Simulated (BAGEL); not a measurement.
**AlBH4O (SMILES B[O][AlH2]) at CASCI(8 orbitals)/def2-TZVP (DKH2, density fitting with svp-jkfit, Cartesian functions, 5 roots)**

What is the energy difference between two shapes of AlBH4O at CASCI(8 orbitals)/def2-TZVP (DKH2, density fitting with svp-jkfit, Cartesian functions, 5 roots)? 

The calculation is run with BAGEL 1.2.2.

2 further runs of the same task are left out: 2 set aside as unsound or not needed.

**1. The system as given**

AlBH4O has 7 atoms, charge 0, and is taken as a singlet. As SMILES, `B[O][AlH2]`. The shape comes from GFN2-xTB, which is rough for such elements, and wasn't checked as a minimum.

Bond lengths: B1–O2 1.337 Å, O2–Al3 1.663 Å, B1–H4 1.177 Å, B1–H5 1.177 Å, Al3–H6 1.534 Å, Al3–H7 1.534 Å. Angles: B1–O2–Al3 179.9°, O2–B1–H4 119.6°, O2–B1–H5 119.5°, O2–Al3–H6 118.9°, O2–Al3–H7 118.9°, H4–B1–H5 120.9°, H6–Al3–H7 122.3°.

**2. The energy at CASCI(8 orbitals)/def2-TZVP (DKH2, density fitting with svp-jkfit, Cartesian functions, 5 roots)**

File calc.json:

```json
{ "bagel": [

{
  "title": "molecule",
  "basis": "def2-tzvp.json",
  "df_basis": "svp-jkfit",
  "angstrom": true,
  "cartesian": true,
  "dkh": true,
  "geometry": [
    { "atom": "B", "xyz": [   -1.239790,    0.460500,   -0.755050 ] },
    { "atom": "O", "xyz": [   -0.151010,    0.055000,   -0.092790 ] },
    { "atom": "Al", "xyz": [    1.203290,   -0.447170,    0.732080 ] },
    { "atom": "H", "xyz": [   -1.722060,   -0.243360,   -1.565440 ] },
    { "atom": "H", "xyz": [   -1.702020,    1.516540,   -0.519180 ] },
    { "atom": "H", "xyz": [    1.819640,    0.486770,    1.781480 ] },
    { "atom": "H", "xyz": [    1.791950,   -1.828280,    0.418900 ] }
  ]
},
{
  "title": "hf"
},
{
  "title": "fci",
  "nstate": 5,
  "ncore": 11,
  "norb": 8,
  "dipoles": true
}

]}
```

The basis set def2-TZVP is read from a file made from the Basis Set Exchange's data (not shown).

Launch:

```console
BAGEL_NUM_THREADS=1 BAGEL calc.json > calc.out
```

The log of the run:

```text
* using 1 threads per process

  ===============================================================
  ===============================================================

  Cartesian basis functions are used
  *** Geometry ***

  { "atom" : "B", "xyz" : [     -2.342864,      0.870219,     -1.426838 ] },
  { "atom" : "O", "xyz" : [     -0.285368,      0.103935,     -0.175348 ] },
  { "atom" : "Al", "xyz" : [      2.273889,     -0.845029,      1.383431 ] },
  { "atom" : "H", "xyz" : [     -3.254222,     -0.459884,     -2.958253 ] },
  { "atom" : "H", "xyz" : [     -3.216352,      2.865845,     -0.981108 ] },
  { "atom" : "H", "xyz" : [      3.438621,      0.919862,      3.366509 ] },
  { "atom" : "H", "xyz" : [      3.386295,     -3.454948,      0.791606 ] },

  Number of auxiliary basis functions:      417

[... 23 lines left out ...]
    * Permanent dipole moment:
[... 42 lines left out ...]
     * ci vector, state   1, <S^2> = 0.0000
[... 17 lines left out ...]
     * ci vector, state   3, <S^2> = -0.0000
[... 17 lines left out ...]
    * Permanent dipole moment: state 0
[... 5 lines left out ...]
    * Permanent dipole moment: state 2
[... 5 lines left out ...]
    * Permanent dipole moment: state 4
[... 2 lines left out ...]
    * Permanent dipole moment: states 1 0
           (    0.000570,    -0.000540,    -0.000776) a.u.

    * Permanent dipole moment: states 2 0
           (   -0.000060,     0.000058,    -0.000436) a.u.

    * Permanent dipole moment: states 2 1
           (   -0.085449,     0.032096,    -0.053698) a.u.

    * Permanent dipole moment: states 3 0
           (   -0.001050,    -0.081956,    -0.048048) a.u.

    * Permanent dipole moment: states 3 1
           (   -0.637778,    -0.421603,     0.730928) a.u.

    * Permanent dipole moment: states 3 2
           (   -0.631443,    -0.456238,     0.780421) a.u.

    * Permanent dipole moment: states 4 0
           (    0.002613,    -0.001855,     0.000205) a.u.

    * Permanent dipole moment: states 4 1
           (    1.578323,    -0.596627,     0.978100) a.u.

    * Permanent dipole moment: states 4 2
           (   -0.567308,     0.200153,    -0.327057) a.u.

    * Permanent dipole moment: states 4 3
           (   -0.678462,    -0.417965,     0.722323) a.u.

    * METHOD: FCI                                  0.46

  ===============================================================
```

Wall time 3.6 s (1 thread of Intel Xeon Platinum 8488C (Sapphire Rapids), shared host); peak memory 0.13 GiB.

The roots found:

```tsv
excited state	energy (eV)
1	6.814
2	7.424
3	8.837
4	8.881
```

**3. The distorted shape at the same level**

File calc.json:

```json
{ "bagel" : [

{
  "title" : "molecule",
  "basis" : "def2-tzvp.json",
  "df_basis" : "svp-jkfit",
  "angstrom" : true,
  "cartesian" : true,
  "dkh" : true,
  "geometry" : [
    { "atom" : "B", "xyz" : [   -1.242632,    0.482025,   -0.728743 ] },
    { "atom" : "O", "xyz" : [   -0.176002,    0.068406,   -0.101676 ] },
    { "atom" : "Al", "xyz" : [    1.186019,   -0.456842,    0.690899 ] },
    { "atom" : "H", "xyz" : [   -1.743120,   -0.259226,   -1.533012 ] },
    { "atom" : "H", "xyz" : [   -1.717078,    1.548576,   -0.506840 ] },
    { "atom" : "H", "xyz" : [    1.818425,    0.455851,    1.734758 ] },
    { "atom" : "H", "xyz" : [    1.773357,   -1.822017,    0.406126 ] }
  ]
},
{ "title" : "hf" },
{ "title" : "fci", "nstate" : 5, "ncore" : 11, "norb" : 8, "dipoles" : true }

]}
```

The basis set def2-TZVP is read from a file made from the Basis Set Exchange's data (not shown).

Launch:

```console
BAGEL_NUM_THREADS=1 BAGEL calc.json > calc.out
```

The log of the run:

```text
* using 1 threads per process

  ===============================================================
  ===============================================================

  Cartesian basis functions are used
  *** Geometry ***

  { "atom" : "B", "xyz" : [     -2.348234,      0.910895,     -1.377125 ] },
  { "atom" : "O", "xyz" : [     -0.332596,      0.129269,     -0.192140 ] },
  { "atom" : "Al", "xyz" : [      2.241251,     -0.863306,      1.305610 ] },
  { "atom" : "H", "xyz" : [     -3.294019,     -0.489866,     -2.896973 ] },
  { "atom" : "H", "xyz" : [     -3.244807,      2.926385,     -0.957789 ] },
  { "atom" : "H", "xyz" : [      3.436325,      0.861434,      3.278218 ] },
  { "atom" : "H", "xyz" : [      3.351159,     -3.443113,      0.767467 ] },

  Number of auxiliary basis functions:      417

[... 23 lines left out ...]
    * Permanent dipole moment:
[... 42 lines left out ...]
     * ci vector, state   1, <S^2> = 0.0000
[... 17 lines left out ...]
     * ci vector, state   3, <S^2> = 0.0000
[... 29 lines left out ...]
    * Permanent dipole moment: state 0
[... 5 lines left out ...]
    * Permanent dipole moment: state 2
[... 5 lines left out ...]
    * Permanent dipole moment: state 4
[... 2 lines left out ...]
    * Permanent dipole moment: states 1 0
           (   -0.013733,    -0.000108,     0.024328) a.u.

    * Permanent dipole moment: states 2 0
           (   -0.012043,    -0.013604,     0.013401) a.u.

    * Permanent dipole moment: states 2 1
           (    0.140055,    -0.019188,     0.123878) a.u.

    * Permanent dipole moment: states 3 0
           (   -0.004719,     0.014147,     0.007009) a.u.

    * Permanent dipole moment: states 3 1
           (   -1.787235,     0.528245,    -0.844229) a.u.

    * Permanent dipole moment: states 3 2
           (   -0.399697,     0.303942,    -0.470324) a.u.

    * Permanent dipole moment: states 4 0
           (   -0.002322,    -0.070108,    -0.042217) a.u.

    * Permanent dipole moment: states 4 1
           (    0.273338,     0.555775,    -0.959388) a.u.

    * Permanent dipole moment: states 4 2
           (   -0.746864,    -0.402909,     0.738169) a.u.

    * Permanent dipole moment: states 4 3
           (   -0.037224,    -0.631005,     1.123837) a.u.

    * METHOD: FCI                                  0.46

  ===============================================================
```

It took 3.3 s on 1 thread of Intel Xeon Platinum 8488C (Sapphire Rapids), shared host; peak memory 0.13 GiB.

The roots found:

```tsv
excited state	energy (eV)
1	6.813
2	7.387
3	8.703
4	8.770
```

**4. Summary of results**

Level: CASCI(8 orbitals)/def2-TZVP (DKH2, density fitting with svp-jkfit, Cartesian functions, 5 roots), 11 inactive orbitals.

| quantity | value |
| --- | --- |
| first shape: energy of the lowest of 5 roots | -344.36378 Eh |
| first shape: dipole moment (lowest root) | 0.64 D |
| first shape: lowest excitation energy | 6.81 eV |
| distorted shape: energy of the lowest of 5 roots | -344.36228 Eh |
| distorted shape: dipole moment (lowest root) | 0.85 D |
| distorted shape: lowest excitation energy | 6.81 eV |
| energy change with the atoms displaced | 0.041 eV |

In words: With the atoms displaced the energy rises by 0.04 eV (0.9 kcal/mol). The first shape isn't relaxed at this level, so the change isn't measured from a minimum. The basis has no diffuse functions, so Rydberg states are missing or pushed up, and the true lowest state may lie lower.
